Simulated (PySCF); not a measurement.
**C2F2 (SMILES FC#CF) at 4 levels**

Wanted: a comparison of 4 runs (CCSD(T)/cc-pVDZ, CCSD(T)/cc-pCVDZ, CCSD(T)/cc-pwCVDZ, CCSD(T)/cc-pVTZ) of C2F2. 

The calculation is run with PySCF 2.14.0.

## (1) Starting point

C2F2: 4 atoms, total charge 0, spin state singlet. As SMILES, `FC#CF`. The coordinates come from a PBE0-D4/def2-TZVP relaxation.

Bond lengths: F1–C2 1.277 Å, C2–C3 1.184 Å, C3–F4 1.277 Å. Angles: F1–C2–C3 180.0°, C2–C3–F4 180.0°.

## (2) The energy at CCSD(T)/cc-pVDZ (run 1)

The input, job.py:

```python
from pyscf import gto, cc

mol = gto.Mole()
mol.atom = '''
F     -0.136400     0.128000     1.852800
C     -0.033700     0.030200     0.583200
C      0.061400    -0.060400    -0.593400
F      0.164100    -0.158200    -1.863000
'''
mol.basis = 'cc-pvdz'
mol.max_memory = 1860
mol.verbose = 3
mol.build()

mf = mol.RHF()
mf.conv_tol = 1e-10
mf.kernel()
if not mf.converged:
    mf = mf.newton().run(mf.mo_coeff, mf.mo_occ)

mycc = cc.CCSD(mf, frozen=4)
mycc.kernel()
e_t = mycc.ccsd_t()
e_final = mycc.e_tot + e_t
print(f'total energy: {e_final:.8f} hartree')
```

Launch:

```bash
OMP_NUM_THREADS=1 python job.py
```

Standard output:

```text
converged SCF energy = -274.477203180991
E(CCSD) = -275.1019316235073  E_corr = -0.6247284425158355
CCSD(T) correction = -0.0178628475085602
total energy: -275.11979447 hartree
```

Wall time 5.7 s (1 thread of Arm Neoverse V1, shared host); peak memory 0.19 GiB.

## (3) A single-point energy at CCSD(T)/cc-pCVDZ (run 2)

The input, geometry.xyz:

```xyz
4

F     -0.136400     0.128000     1.852800
C     -0.033700     0.030200     0.583200
C      0.061400    -0.060400    -0.593400
F      0.164100    -0.158200    -1.863000
```

The input, input.py:

```python
from pyscf import gto, scf, cc

mol = gto.M(
    atom='geometry.xyz',
    basis='cc-pcvdz',
    max_memory=1860,
    spin=0,
    verbose=4,
)

mf = scf.RHF(mol)
mf.conv_tol = 1e-10
mf.kernel()
if not mf.converged:
    mf = mf.newton().run(mf.mo_coeff, mf.mo_occ)

mycc = cc.CCSD(mf)
mycc.kernel()
e_t = mycc.ccsd_t()
energy = mycc.e_tot + e_t
print('E = %.10f Eh' % energy)
```

Launch:

```bash
OMP_NUM_THREADS=1 python input.py
```

Standard output:

```text
PySCF version 2.14.0

[INPUT] num. atoms = 4
[INPUT] num. electrons = 30
[INPUT] charge = 0
[INPUT] spin (= nelec alpha-beta = 2S) = 0
[INPUT] symmetry False subgroup None
[INPUT] Mole.unit = angstrom
[INPUT] Symbol           X                Y                Z      unit          X                Y                Z       unit  Magmom
[INPUT]  1 F     -0.136400000000   0.128000000000   1.852800000000 AA   -0.257758643391   0.241884943944   3.501284563594 Bohr   0.0
[INPUT]  2 C     -0.033700000000   0.030200000000   0.583200000000 AA   -0.063683770398   0.057069728962   1.102088275846 Bohr   0.0
[INPUT]  3 C      0.061400000000  -0.060400000000  -0.593400000000 AA    0.116029184048  -0.114139457924  -1.121363482317 Bohr   0.0
[INPUT]  4 F      0.164100000000  -0.158200000000  -1.863000000000 AA    0.310104057041  -0.298954672906  -3.520559770065 Bohr   0.0

nuclear repulsion = 95.5109969970658
number of shells = 28
number of NR pGTOs = 120
number of NR cGTOs = 72
basis = cc-pcvdz
ecp = {}

[... 37 lines left out ...]
converged SCF energy = -274.479019900179
[... 1 line left out ...]
******** <class 'pyscf.cc.ccsd.CCSD'> ********
CC2 = 0
CCSD nocc = 15, nmo = 72
max_cycle = 50
direct = 0
conv_tol = 1e-07
conv_tol_normt = 1e-05
diis_space = 6
diis_start_cycle = 0
diis_start_energy_diff = 1e+09
Init t2, MP2 energy = -275.247812585252  E_corr(MP2) -0.768792685072866
Init E_corr(CCSD) = -0.768792685072895
cycle = 1  E_corr(CCSD) = -0.76543806301047  dE = 0.00335462206  norm(t1,t2) = 0.0633375
cycle = 2  E_corr(CCSD) = -0.782266192752244  dE = -0.0168281297  norm(t1,t2) = 0.0226327
cycle = 3  E_corr(CCSD) = -0.781996978877239  dE = 0.000269213875  norm(t1,t2) = 0.011806
cycle = 4  E_corr(CCSD) = -0.784386839713923  dE = -0.00238986084  norm(t1,t2) = 0.00456376
cycle = 5  E_corr(CCSD) = -0.784527628863976  dE = -0.00014078915  norm(t1,t2) = 0.00093392
cycle = 6  E_corr(CCSD) = -0.784437246958712  dE = 9.03819053e-05  norm(t1,t2) = 0.00032211
cycle = 7  E_corr(CCSD) = -0.784427602506141  dE = 9.64445257e-06  norm(t1,t2) = 7.46489e-05
cycle = 8  E_corr(CCSD) = -0.784433777728445  dE = -6.1752223e-06  norm(t1,t2) = 2.74926e-05
cycle = 9  E_corr(CCSD) = -0.784434858997763  dE = -1.08126932e-06  norm(t1,t2) = 1.11893e-05
cycle = 10  E_corr(CCSD) = -0.784434589408714  dE = 2.69589049e-07  norm(t1,t2) = 2.32681e-06
cycle = 11  E_corr(CCSD) = -0.784434520444837  dE = 6.89638763e-08  norm(t1,t2) = 7.39374e-07
CCSD converged
E(CCSD) = -275.2634544206236  E_corr = -0.7844345204448374
CCSD(T) correction = -0.0190582220154927
E = -275.2825126426 Eh
```

It took 30 s on 1 thread of Arm Neoverse V1, shared host; peak memory 0.35 GiB.

## (4) The energy at CCSD(T)/cc-pwCVDZ (run 3)

The input, mol.xyz:

```xyz
4
C2F2
F     -0.136400     0.128000     1.852800
C     -0.033700     0.030200     0.583200
C      0.061400    -0.060400    -0.593400
F      0.164100    -0.158200    -1.863000
```

The input, calc.py:

```python
from pyscf import gto, cc

mol = gto.Mole()
mol.atom = 'mol.xyz'
mol.max_memory = 1860
mol.verbose = 4
mol.basis = 'cc-pwcvdz'
mol.build()

mf = mol.RHF()
mf.conv_tol = 1e-10
mf.kernel()
if not mf.converged:
    mf = mf.newton().run(mf.mo_coeff, mf.mo_occ)

mycc = cc.CCSD(mf)
mycc.kernel()
e_t = mycc.ccsd_t()
e_tot = mycc.e_tot + e_t
print('E = %.10f Eh' % e_tot)
```

Launch:

```bash
OMP_NUM_THREADS=1 python calc.py
```

Standard output:

```text
PySCF version 2.14.0

[INPUT] num. atoms = 4
[INPUT] num. electrons = 30
[INPUT] charge = 0
[INPUT] spin (= nelec alpha-beta = 2S) = 0
[INPUT] symmetry False subgroup None
[INPUT] Mole.unit = angstrom
[INPUT] Symbol           X                Y                Z      unit          X                Y                Z       unit  Magmom
[INPUT]  1 F     -0.136400000000   0.128000000000   1.852800000000 AA   -0.257758643391   0.241884943944   3.501284563594 Bohr   0.0
[INPUT]  2 C     -0.033700000000   0.030200000000   0.583200000000 AA   -0.063683770398   0.057069728962   1.102088275846 Bohr   0.0
[INPUT]  3 C      0.061400000000  -0.060400000000  -0.593400000000 AA    0.116029184048  -0.114139457924  -1.121363482317 Bohr   0.0
[INPUT]  4 F      0.164100000000  -0.158200000000  -1.863000000000 AA    0.310104057041  -0.298954672906  -3.520559770065 Bohr   0.0

nuclear repulsion = 95.5109969970658
number of shells = 20
number of NR pGTOs = 120
number of NR cGTOs = 72
basis = cc-pwcvdz
ecp = {}

[... 37 lines left out ...]
converged SCF energy = -274.479387937614
[... 1 line left out ...]
******** <class 'pyscf.cc.ccsd.CCSD'> ********
CC2 = 0
CCSD nocc = 15, nmo = 72
max_cycle = 50
direct = 0
conv_tol = 1e-07
conv_tol_normt = 1e-05
diis_space = 6
diis_start_cycle = 0
diis_start_energy_diff = 1e+09
Init t2, MP2 energy = -275.234893264399  E_corr(MP2) -0.755505326785087
Init E_corr(CCSD) = -0.755505326785132
cycle = 1  E_corr(CCSD) = -0.747974768991461  dE = 0.00753055779  norm(t1,t2) = 0.0632392
cycle = 2  E_corr(CCSD) = -0.765357210574548  dE = -0.0173824416  norm(t1,t2) = 0.0226778
cycle = 3  E_corr(CCSD) = -0.764959176589347  dE = 0.000398033985  norm(t1,t2) = 0.0118374
cycle = 4  E_corr(CCSD) = -0.767286842744119  dE = -0.00232766615  norm(t1,t2) = 0.0045509
cycle = 5  E_corr(CCSD) = -0.767466147819779  dE = -0.000179305076  norm(t1,t2) = 0.000944189
cycle = 6  E_corr(CCSD) = -0.767373354454467  dE = 9.27933653e-05  norm(t1,t2) = 0.000323653
cycle = 7  E_corr(CCSD) = -0.767361786665172  dE = 1.15677893e-05  norm(t1,t2) = 7.46024e-05
cycle = 8  E_corr(CCSD) = -0.767368246287778  dE = -6.45962261e-06  norm(t1,t2) = 2.73081e-05
cycle = 9  E_corr(CCSD) = -0.767369296738693  dE = -1.05045092e-06  norm(t1,t2) = 1.11345e-05
cycle = 10  E_corr(CCSD) = -0.767368948576256  dE = 3.48162437e-07  norm(t1,t2) = 2.27967e-06
cycle = 11  E_corr(CCSD) = -0.767368901392875  dE = 4.71833818e-08  norm(t1,t2) = 7.4537e-07
CCSD converged
E(CCSD) = -275.2467568390067  E_corr = -0.7673689013928747
CCSD(T) correction = -0.0203226544621838
E = -275.2670794935 Eh
```

It took 30 s on 1 thread of Arm Neoverse V1, shared host; peak memory 0.37 GiB.

## (5) A single-point energy at CCSD(T)/cc-pVTZ (run 4)

The input, job.py:

```python
from pyscf import gto, scf, cc

system = gto.Mole()
system.atom = 'F -0.136400 0.128000 1.852800; C -0.033700 0.030200 0.583200; C 0.061400 -0.060400 -0.593400; F 0.164100 -0.158200 -1.863000'
system.max_memory = 1860
system.basis = 'cc-pvtz'
system.verbose = 3
system.charge = 0
system.build()

mf = scf.RHF(system)
mf.conv_tol = 1e-10
mf.kernel()
if not mf.converged:
    mf = mf.newton().run(mf.mo_coeff, mf.mo_occ)

mycc = cc.CCSD(mf, frozen=4)
mycc.kernel()
e_t = mycc.ccsd_t()
e_tot = mycc.e_tot + e_t
print('E(%s) = %.9f' % ('CCSD(T)', e_tot))
```

Launch:

```bash
OMP_NUM_THREADS=1 python job.py
```

Standard output:

```text
converged SCF energy = -274.567939094504
E(CCSD) = -275.3598153469233  E_corr = -0.7918762524194293
CCSD(T) correction = -0.0313604678319296
E(CCSD(T)) = -275.391175815
```

Run time: 2.1 min. Hardware: 1 thread of Arm Neoverse V1, shared host; peak memory 1.8 GiB.

## (6) The series

```csv
run,level,frozen core orbitals,energy (Eh),dipole moment (D) of the reference,HOMO energy (eV),LUMO energy (eV),wall time
1,CCSD(T)/cc-pVDZ,4,-275.119794,0.00,-11.49,6.38,5.7 s
2,CCSD(T)/cc-pCVDZ,0,-275.282513,0.00,-11.51,6.37,30 s
3,CCSD(T)/cc-pwCVDZ,0,-275.267079,0.00,-11.51,6.38,30 s
4,CCSD(T)/cc-pVTZ,4,-275.391176,0.00,-11.54,5.53,2.1 min
```

## (7) What came out

| quantity | value |
| --- | --- |
| run 4: total energy | -275.39118 Eh |
| run 4: dipole moment (Hartree–Fock density) | 0.00 D |
| run 4: HOMO energy (Hartree–Fock orbitals) | -11.54 eV |
| run 4: LUMO energy (Hartree–Fock orbitals) | 5.53 eV |
| run 4: HOMO–LUMO gap (Hartree–Fock orbitals) | 17.07 eV |
| run 4: correlation energy (4 core orbitals frozen) | -823.2 mEh |
| run 4: (T) correction | -31.36 mEh |
| run 4: T1 diagnostic | 0.013 |

**Reading.** Over the runs the total energy spans 7.385 eV. All runs together took 3.2 min, the longest 2.1 min.
